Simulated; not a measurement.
Stretching the C1–Si2 bond in CH6Si (SMILES C[SiH3]) (multiplicity 1 held, fragments rigid). Energies count from the point at 1.876 Å.
Geometry at that point (charge 0, multiplicity 1):
```xyz
8

C     -1.236    -0.116     0.019
Si     0.631     0.059    -0.010
H     -1.684     0.596     0.715
H     -1.528    -1.121     0.329
H     -1.660     0.068    -0.970
H      1.021     1.427    -0.432
H      1.233    -0.910    -0.957
H      1.200    -0.192     1.337
```

Restricted levels (R-, RO-) in cc, def2 and unpolarised 6-31G sets keep to the state of the molecule at rest. U- levels take the lowest unrestricted solution at each point, which mixes spins at long bonds. Active spaces are followed from a long bond inwards. Levels need not reach the same state.

Correlated levels freeze the cores.

Programs: an electronic-structure code with Gaussian orbitals.

Energies in kcal/mol.

| R (Å) | U-HF/cc-pV(D+d)Z | U-CCSD/cc-pV(D+d)Z | R-CCSD(T)/cc-pV(D+d)Z | U-CCSD(T)/cc-pV(D+d)Z | SC-NEVPT2 on CASSCF(2,2)/cc-pV(D+d)Z | FIC-MRCISD+Q on CASSCF(2,2)/cc-pV(D+d)Z |
|---|---|---|---|---|---|---|
| 1.501 | 59.3 | 59.0 | 59.1 | 59.1 | 58.9 | (withheld) |
| 1.689 | 11.1 | 11.3 | 11.4 | 11.4 | 11.4 | 11.4 |
| 1.876 | 0.0 | 0.0 | 0.0 | 0.0 | 0.0 | 0.0 |
| 2.064 | 5.8 | 5.2 | 5.0 | 5.0 | 4.8 | 5.0 |
| 2.251 | 18.9 | 17.2 | 16.8 | 16.8 | 16.5 | 16.7 |
| 2.533 | 42.8 | 38.8 | 37.7 | 37.7 | 37.3 | 37.4 |
| 2.814 | 60.4 | 59.7 | 56.9 | 58.0 | 56.5 | 56.3 |
| 3.283 | 70.4 | 83.5 | 79.4 | 82.7 | 79.2 | 78.1 |
| 3.752 | 73.0 | 91.0 | 89.5 | 91.9 | 90.2 | 88.5 |
| 4.315 | 73.8 | 92.9 | 91.3 | 94.2 | 94.6 | (withheld) |
| 5.066 | 74.0 | 93.4 | 88.2 | 94.7 | 96.0 | 94.1 |
| 6.004 | 74.1 | 93.6 | 85.1 | 94.9 | 96.2 | 94.3 |

Complete the blanks.


- 1.501, FIC-MRCISD+Q on CASSCF(2,2)/cc-pV(D+d)Z: 59.2
- 4.315, FIC-MRCISD+Q on CASSCF(2,2)/cc-pV(D+d)Z: 92.8

Doubts at one or more of the structures used: a spin-contaminated determinant (U-HF/cc-pV(D+d)Z, U-CCSD/cc-pV(D+d)Z, U-CCSD(T)/cc-pV(D+d)Z); T1 above 0.05 (U-CCSD/cc-pV(D+d)Z, U-CCSD(T)/cc-pV(D+d)Z); the program's own flag: other amplitudes (U-CCSD/cc-pV(D+d)Z, U-CCSD(T)/cc-pV(D+d)Z); a restricted determinant that unrestricted orbitals would lower (R-CCSD(T)/cc-pV(D+d)Z); other coupled-cluster roots lie near (R-CCSD(T)/cc-pV(D+d)Z).
